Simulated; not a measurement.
CeO2 (fluorite, space group No. 225), PBE (plane waves, PAW), all energies at zero smearing, with the estimated change up to a 700 eV cutoff added, with one set of potentials and settings (totals compare only within such a set). Cell of 3 atoms (1 Ce, 2 O): -7716.046 eV.

| element | reference phase | E (eV/atom) |
|---|---|---|
| Ce | Fm-3m, 1 atoms in the cell | -6575.8156 |
| O | C2/m, 4 atoms in the cell, spin-polarised | -565.0042 |

Formation energy per atom, worked out: (-7716.046 − 1×(-6575.8156) − 2×(-565.0042))/3 = -3.407 eV/atom (-329 kJ per mol of atoms), at 0 K, without zero-point energy or fitted corrections.

Measured, for comparison: ΔH_f (eV/atom) -3.76 [room temperature; 298 K; as given in CRC Handbook of Chemistry and Physics, Standard Thermodynamic Properties of Chemical Substances] against -3.41. The calculation is for a static lattice.

Symmetry was held in the PBE relaxation. No spin polarisation was allowed. The 4f shell is in the valence. No Hubbard U is applied. The references are the lowest solids computed at this level, not always the standard phases (solids in place of the gases). Spin–orbit coupling is left out wherever it is not named.

Potentials: the earlier of the program's two PAW sets.
